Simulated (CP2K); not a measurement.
# PM3 run of C2H5FN2 (SMILES FC1NCN1)

What is the energy change on altering one bond length of C2H5FN2 at PM3? 

The calculation is run with CP2K 2026.2.

2 further runs of the same task are left out: 1 that didn't finish, 1 set aside as unsound or not needed.

## Step 1: The system as given

C2H5FN2 has 10 atoms, charge 0, and is taken as a singlet. As SMILES, `FC1NCN1`. The coordinates come from a GFN2-xTB relaxation.

Bond lengths: F1–C2 1.405 Å, C2–N3 1.430 Å, N3–C4 1.465 Å, C2–N5 1.431 Å, C4–N5 1.465 Å, C2–H6 1.096 Å, N3–H7 1.011 Å, C4–H8 1.099 Å, C4–H9 1.093 Å, N5–H10 1.011 Å. Some angles: F1–C2–N3 113.2°, F1–C2–N5 113.2°, N3–C2–N5 90.9°, C2–N3–C4 88.3°, N3–C4–N5 88.2°, C2–N5–C4 88.3°, F1–C2–H6 105.1°, N3–C2–H6 117.3°, N5–C2–H6 117.3°, C2–N3–H7 117.0°.

## Step 2: Energy and gradient at PM3

Input file run.inp:

```
&GLOBAL
   PROJECT_NAME run
   RUN_TYPE ENERGY_FORCE
   PRINT_LEVEL MEDIUM
&END

&FORCE_EVAL
   METHOD QUICKSTEP
   &DFT
      &QS
         METHOD PM3
         EPS_DEFAULT 1.0E-10
         &SE
            &COULOMB
               CUTOFF [angstrom] 50
               RC_RANGE [angstrom] 0
            &END
            &EXCHANGE
               CUTOFF [angstrom] 50
               RC_RANGE [angstrom] 0
            &END
         &END
      &END
      &POISSON
         PERIODIC NONE
         POISSON_SOLVER ANALYTIC
      &END
      ! SCF settings
      &SCF
         SCF_GUESS ATOMIC
         EPS_SCF 1.0E-07
         MAX_SCF 30
         &OT
            MINIMIZER CG
            PRECONDITIONER FULL_SINGLE_INVERSE
         &END
         &OUTER_SCF
            EPS_SCF 1.0E-07
            MAX_SCF 10
         &END
      &END
      &PRINT
         &MOMENTS
            PERIODIC F
            REFERENCE COM
            MAX_MOMENT 1
         &END
         &MO_CUBES
            NLUMO 5
            NHOMO -1
            WRITE_CUBE F
         &END
         &HIRSHFELD OFF
         &END
      &END
   &END
   &SUBSYS
      ! box in angstrom
      &CELL
         ABC 12.9 13.1 13.4
         PERIODIC NONE
      &END
      &COORD
         F      6.025715     5.735765     4.991055
         C      6.930375     6.416885     5.822485
         N      6.441585     7.685765     6.266325
         C      6.084735     7.054265     7.539225
         N      6.940965     5.925485     7.165965
         H      7.881015     6.407575     5.277095
         H      5.708335     8.112265     5.716305
         H      5.018985     6.817165     7.667135
         H      6.454575     7.603445     8.408945
         H      6.592645     4.987735     7.312115
      &END
   &END
   ! extra output
   &PRINT
      &FORCES ON
      &END
   &END
&END
```

Started as:

```console
$ OMP_NUM_THREADS=1 cp2k.psmp -i run.inp > run.out 2>&1
```

Log:

```text
CP2K| version string:                                       CP2K version 2026.2
[...]
 GLOBAL| Method name                                                        CP2K
[...]
 GLOBAL| Run type                                                   ENERGY_FORCE
[...]
                             - Atoms:                                         10
[...]
                             - Spherical basis functions:                     25
[...]
 Number of electrons:                                                         30
[...]
     1 OT CG       0.80E-01    0.0     0.36324447       -33.7516802901 -3.38E+01
[...]
    12 OT CG       0.23E+00    0.0     0.00000007       -39.6204541244 -1.19E-12
  *** SCF run converged in    12 steps ***
  Core-core repulsion energy [eV]:                           2423.87889649079079
  Core Hamiltonian energy [eV]:                             -1761.21120752991578
  Two-electron integral energy [eV]:                        -3481.59014942162457
  Electronic energy [eV]:                                   -3502.00628224072761
  Total energy [eV]:                                        -1078.12738574993705
  Atomic reference energy [eV]:                              1077.30835791884783
  Heat of formation [kcal/mol]:                               -18.88723197091754
[...]
 SE_DIPOLE| Moment [Debye]          1.38553679       0.13602449      -0.49664701
 SE_DIPOLE| Derivative [a.u.]       0.00000000       0.00000000       0.00000000
 *** WARNING in qs_scf_post_se.F:140 :: Printing of MO cube files not ***
 *** implemented for Semi-Empirical method.                           ***
 ENERGY| Total FORCE_EVAL ( QS ) energy [hartree]            -39.620454124393248
 FORCES| Atomic forces [hartree/bohr]
 FORCES|   Atom     x               y               z               |f|
 FORCES|      1  1.94512876E-02  1.50022652E-02  1.86225626E-02   3.08256450E-02
 FORCES|      2  1.29812967E-02 -5.28681626E-02 -1.10624629E-01   1.23293816E-01
 FORCES|      3 -2.32508209E-02  5.48351185E-02 -1.56018161E-02   6.15703464E-02
 FORCES|      4 -3.02423786E-02  1.88883399E-02  5.37474556E-02   6.44993011E-02
 FORCES|      5  5.85690435E-03 -4.86408170E-02  3.70620134E-02   6.14314679E-02
 FORCES|      6  9.78022034E-03  4.07109299E-04 -4.66422164E-03   1.08431274E-02
 FORCES|      7  7.29370401E-03 -1.91258526E-03  7.83178626E-03   1.08716593E-02
 FORCES|      8 -6.32198961E-03  6.08256793E-04  4.67634881E-03   7.88706328E-03
 FORCES|      9  4.13470606E-04  3.77059011E-03  7.10894403E-03   8.05762949E-03
 FORCES|     10  4.03830556E-03  9.90988512E-03  1.84155581E-03   1.08584098E-02
 FORCES| Sum     1.06165077E-15  9.88792381E-17 -1.11022302E-16
 FORCES| Total atomic force                                       1.07200998E-15
[...]
```

It took 0.54 s on 1 thread of Arm Neoverse V2, shared host.

## Step 3: The distorted shape at the same level

Input file molecule.inp:

```
&GLOBAL
  PROJECT_NAME molecule
  RUN_TYPE ENERGY_FORCE
  PRINT_LEVEL MEDIUM
&END GLOBAL
&FORCE_EVAL
  METHOD Quickstep
  &DFT
    &QS
      METHOD PM3
      EPS_DEFAULT 1.0E-10
      &SE
        &COULOMB
          CUTOFF [angstrom] 50
          RC_RANGE [angstrom] 0
        &END COULOMB
        &EXCHANGE
          CUTOFF [angstrom] 50
          RC_RANGE [angstrom] 0
        &END EXCHANGE
      &END SE
    &END QS
    ! cluster boundary conditions
    &POISSON
      PERIODIC NONE
      POISSON_SOLVER ANALYTIC
    &END POISSON
    ! self-consistent field
    &SCF
      SCF_GUESS ATOMIC
      EPS_SCF 1.0E-07
      MAX_SCF 30
      &OT
        MINIMIZER CG
        PRECONDITIONER FULL_SINGLE_INVERSE
      &END OT
      &OUTER_SCF
        EPS_SCF 1.0E-07
        MAX_SCF 10
      &END OUTER_SCF
    &END SCF
    &PRINT
      &MOMENTS
        PERIODIC F
        REFERENCE COM
        MAX_MOMENT 1
      &END MOMENTS
      &MO_CUBES
        NLUMO 5
        NHOMO -1
        WRITE_CUBE F
      &END MO_CUBES
      &HIRSHFELD OFF
      &END HIRSHFELD
    &END PRINT
  &END DFT
  ! structure
  &SUBSYS
    &CELL
      ABC 12.8 13.1 13.4
      PERIODIC NONE
    &END CELL
    &COORD
      F      5.922406     5.735765     4.991055
      C      6.827066     6.416885     5.822485
      N      6.338276     7.685765     6.266325
      C      5.981426     7.054265     7.539225
      N      6.837656     5.925485     7.165965
      H      7.777706     6.407575     5.277095
      H      5.605026     8.112265     5.716305
      H      5.022294     6.840885     7.654339
      H      6.351266     7.603445     8.408945
      H      6.489336     4.987735     7.312115
    &END COORD
  &END SUBSYS
  &PRINT
    &FORCES ON
    &END FORCES
  &END PRINT
&END FORCE_EVAL
```

Started as:

```console
$ OMP_NUM_THREADS=1 cp2k.psmp -i molecule.inp -o molecule.out
```

Log:

```text
CP2K| version string:                                       CP2K version 2026.2
[...]
 GLOBAL| Method name                                                        CP2K
[...]
 GLOBAL| Run type                                                   ENERGY_FORCE
[...]
                             - Atoms:                                         10
[...]
                             - Spherical basis functions:                     25
[...]
 Number of electrons:                                                         30
[...]
     1 OT CG       0.80E-01    0.0     0.36102500       -33.7179731344 -3.37E+01
[...]
    12 OT CG       0.24E+00    0.0     0.00000008       -39.6105972030 -1.12E-12
  *** SCF run converged in    12 steps ***
  Core-core repulsion energy [eV]:                           2430.32062957788548
  Core Hamiltonian energy [eV]:                             -1761.67612799186782
  Two-electron integral energy [eV]:                        -3493.00733372702098
  Electronic energy [eV]:                                   -3508.17979485537808
  Total energy [eV]:                                        -1077.85916527749282
  Atomic reference energy [eV]:                              1077.30835791884783
  Heat of formation [kcal/mol]:                               -12.70192044656230
[...]
 SE_DIPOLE| Moment [Debye]          1.37773770       0.13649166      -0.49140731
 SE_DIPOLE| Derivative [a.u.]       0.00000000       0.00000000       0.00000000
 *** WARNING in qs_scf_post_se.F:140 :: Printing of MO cube files not ***
 *** implemented for Semi-Empirical method.                           ***
 ENERGY| Total FORCE_EVAL ( QS ) energy [hartree]            -39.610597202971789
 FORCES| Atomic forces [hartree/bohr]
 FORCES|   Atom     x               y               z               |f|
 FORCES|      1  1.94447434E-02  1.50104574E-02  1.86422210E-02   3.08373845E-02
 FORCES|      2  1.34989248E-02 -5.29297741E-02 -1.11032630E-01   1.23741775E-01
 FORCES|      3 -2.23342019E-02  5.54169188E-02 -1.66303787E-02   6.20195208E-02
 FORCES|      4  5.00049518E-02  3.71862377E-02  4.49902806E-02   7.68598519E-02
 FORCES|      5  7.13019619E-03 -4.93209002E-02  3.66799810E-02   6.18773941E-02
 FORCES|      6  9.78111840E-03  4.06779982E-04 -4.66535898E-03   1.08444143E-02
 FORCES|      7  7.18686437E-03 -1.82457806E-03  7.60716837E-03   1.06230464E-02
 FORCES|      8 -9.32970217E-02 -1.93943218E-02  1.38342703E-02   9.62905032E-02
 FORCES|      9  4.55460284E-03  5.79927008E-03  8.78029371E-03   1.14660149E-02
 FORCES|     10  4.02982189E-03  9.64991011E-03  1.79415292E-03   1.06103353E-02
 FORCES| Sum    -3.26128013E-16  1.43288159E-15 -1.94289029E-15
 FORCES| Total atomic force                                       2.43604840E-15
[...]
```

It took 0.52 s on 1 thread of Arm Neoverse V2, shared host.

## Step 4: Results

Level: PM3.

| quantity | value |
| --- | --- |
| first shape: total energy | -39.62045 Eh |
| first shape: dipole moment | 1.48 D |
| first shape: heat of formation at this unrelaxed shape | -18.9 kcal/mol |
| first shape: largest force on an atom | 6.340 eV/Å |
| distorted shape: total energy | -39.61060 Eh |
| distorted shape: dipole moment | 1.47 D |
| distorted shape: heat of formation at this unrelaxed shape | -12.7 kcal/mol |
| distorted shape: largest force on an atom | 6.363 eV/Å |
| energy change with the C4–H8 bond shortened from 1.099 to 0.989 Å | 0.268 eV |

In words: With the C4–H8 bond shortened from 1.099 to 0.989 Å the energy rises by 0.27 eV (25.9 kJ/mol). The first shape isn't relaxed at this level, so the change isn't measured from a minimum. 
